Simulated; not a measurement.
**CCSD/cc-pVDZ run of C3H8O2 (1,2-propanediol)**

Aim: the vertical ionisation energy of C3H8O2 (1,2-propanediol) at CCSD/cc-pVDZ, from 2 runs. 

The calculation is run with an electronic-structure code.

49 further runs of the same task are left out: 49 set aside as unsound or not needed. Runs told in other sessions of the task aren't counted.

### 1 The system as given

C3H8O2 has 13 atoms, charge 0, and is taken as a singlet. As SMILES, `CC(O)CO`. The shape is that of a PBE0-D4/def2-TZVP optimisation. This is one conformer, not always the lowest.

Bond lengths: C1–C2 1.509 Å, C2–O3 1.411 Å, C2–C4 1.513 Å, C4–O5 1.418 Å, C1–H6 1.091 Å, C1–H7 1.093 Å, C1–H8 1.092 Å, C2–H9 1.102 Å, O3–H10 0.964 Å, C4–H11 1.098 Å, C4–H12 1.098 Å, O5–H13 0.959 Å. Some angles: C1–C2–O3 108.2°, C1–C2–C4 112.0°, O3–C2–C4 109.9°, C2–C4–O5 107.0°, C1–C2–H9 109.5°, O3–C2–H9 109.7°, C4–C2–H9 107.6°, C2–C1–H6 110.0°, C2–C1–H7 110.4°, C2–C1–H8 111.0°.

### 2 The energy at CCSD/cc-pVDZ

File input.yaml:

```yaml
crystal:
  periodic: [false, false, false]
  atoms:
    - symbol: C
      position_ang: [-1.436080, 0.479960, 0.609470]
    - symbol: C
      position_ang: [-0.120920, 0.522270, -0.129310]
    - symbol: O
      position_ang: [0.781700, 1.306260, 0.620850]
    - symbol: C
      position_ang: [0.453850, -0.861130, -0.342780]
    - symbol: O
      position_ang: [1.701200, -0.694950, -0.995320]
    - symbol: H
      position_ang: [-1.813330, 1.492590, 0.757890]
    - symbol: H
      position_ang: [-1.307260, 0.018410, 1.591510]
    - symbol: H
      position_ang: [-2.181870, -0.086910, 0.047700]
    - symbol: H
      position_ang: [-0.271620, 0.976190, -1.121730]
    - symbol: H
      position_ang: [1.649140, 1.172880, 0.222610]
    - symbol: H
      position_ang: [0.582560, -1.347000, 0.633390]
    - symbol: H
      position_ang: [-0.233470, -1.464090, -0.950720]
    - symbol: H
      position_ang: [2.196100, -1.514510, -0.943540]
basis:
  gaussian:
    orbitals: cc-pVDZ
total_charge: 0
correlation:
  method: ccsd
  frozen_orbitals: {C: 1, H: 0, O: 1}
accuracy: high
scf:
  omitted_lower_state_checks: [cluster_reference, increment]
```

The run is started by

```
dft run input.yaml --threads 1 --pin off --max-ram 3480MiB --events-out events.jsonl --progress --plain --runs-dir runs
```

What it wrote, cut to the lines that bear on the results:

```text
Warning: RAYON_NUM_THREADS=1 ignored (pool sized by the plan → 1); use --threads N
Functional definition: HF
  name "HF"
[...]
2691 factors; integrals over basis functions are off by at most 3.6e-9 eV
[...]
mean field -7292.52683164 eV, -267.9954180104 hartree, gradient 8.7e-9 eV, S^2 0.000000; 0 other end points of the search recorded, 0 dependent functions left out
5 core orbitals not correlated: weight in the atoms' cores, before any rotation towards them, 1.000 or more for the frozen orbitals, at most 0.000 for the correlated occupied ones
reference -7292.52683164 eV, -267.9954180104 hartree; 16, 16 occupied and 89, 89 virtual orbitals, 2691 factors
second order -21.88385576 eV of doubles, -0.00000000 eV of singles
cycle   1  -22.63318026 eV  change   -7.5e-1 eV  update   9.1e-2
[...]
cycle  20  -23.26182961 eV  change   1.5e-10 eV  update   1.8e-9
Total energy: -7315.78866125 eV, -268.8502744813 hartree
Checks for a lower state left out: cluster_reference, increment
```

Wall time 39 s (1 thread of Arm Neoverse V2, shared host); peak memory 1.1 GiB.

### 3 The doublet cation at the same level

File in.yaml:

```yaml
crystal:
  periodic: [false, false, false]
  atoms:
    - {symbol: C, position_ang: [-1.436080, 0.479960, 0.609470]}
    - {symbol: C, position_ang: [-0.120920, 0.522270, -0.129310]}
    - {symbol: O, position_ang: [0.781700, 1.306260, 0.620850]}
    - {symbol: C, position_ang: [0.453850, -0.861130, -0.342780]}
    - {symbol: O, position_ang: [1.701200, -0.694950, -0.995320]}
    - {symbol: H, position_ang: [-1.813330, 1.492590, 0.757890]}
    - {symbol: H, position_ang: [-1.307260, 0.018410, 1.591510]}
    - {symbol: H, position_ang: [-2.181870, -0.086910, 0.047700]}
    - {symbol: H, position_ang: [-0.271620, 0.976190, -1.121730]}
    - {symbol: H, position_ang: [1.649140, 1.172880, 0.222610]}
    - {symbol: H, position_ang: [0.582560, -1.347000, 0.633390]}
    - {symbol: H, position_ang: [-0.233470, -1.464090, -0.950720]}
    - {symbol: H, position_ang: [2.196100, -1.514510, -0.943540]}
basis:
  gaussian:
    orbitals: cc-pVDZ
total_charge: 1
magnetization:
  spin_polarized: true
  initial_magnetization: 1
correlation:
  method: ccsd
  frozen_orbitals: {C: 1, H: 0, O: 1}
accuracy: high
scf:
  omitted_lower_state_checks: [cluster_reference, increment]
```

The run is started by

```
dft run in.yaml --threads 1 --pin off --max-ram 3480MiB --events-out events.jsonl --progress --plain --runs-dir runs
```

What it wrote, cut to the lines that bear on the results:

```text
Warning: RAYON_NUM_THREADS=1 ignored (pool sized by the plan → 1); use --threads N
[... 2 set-up lines as earlier in the session ...]
[...]
2689 factors; integrals over basis functions are off by at most 3.6e-9 eV
[...]
mean field -7283.45076756 eV, -267.6618788077 hartree, gradient 2.7e-8 eV, S^2 0.760860; 4 other end points of the search recorded, 0 dependent functions left out
5 core orbitals not correlated: weight in the atoms' cores, before any rotation towards them, 1.000 or more for the frozen orbitals, at most 0.000 for the correlated occupied ones
reference -7283.45076756 eV, -267.6618788077 hartree; 16, 15 occupied and 89, 90 virtual orbitals, 2689 factors
second order -20.60412794 eV of doubles, -0.00000000 eV of singles
cycle   1  -21.55598092 eV  change   -9.5e-1 eV  update   1.1e-1
[...]
cycle  38  -22.37173061 eV  change   -1.4e-9 eV  update   2.9e-9
Total energy: -7305.82249817 eV, -268.4840247434 hartree
Checks for a lower state left out: cluster_reference, increment
```

Wall time 4 min (1 thread of Arm Neoverse V2, shared host); peak memory 2.5 GiB.

### 4 Results

Level: CCSD/cc-pVDZ, 5 core orbitals frozen.

| quantity | value |
| --- | --- |
| singlet C3H8O2: total energy | -268.85027 Eh |
| singlet C3H8O2: correlation energy (5 core orbitals frozen) | -854.9 mEh |
| singlet C3H8O2: T1 diagnostic | 0.009 |
| doublet cation: total energy | -268.48402 Eh |
| doublet cation: correlation energy (5 core orbitals frozen) | -822.1 mEh |
| doublet cation: ⟨S²⟩ of the reference determinant | 0.761 |
| doublet cation: T1 diagnostic | 0.034 |
| vertical ionisation energy (to the doublet cation) | 9.966 eV |

What this shows: The vertical ionisation energy comes to 9.97 eV (230 kcal/mol).
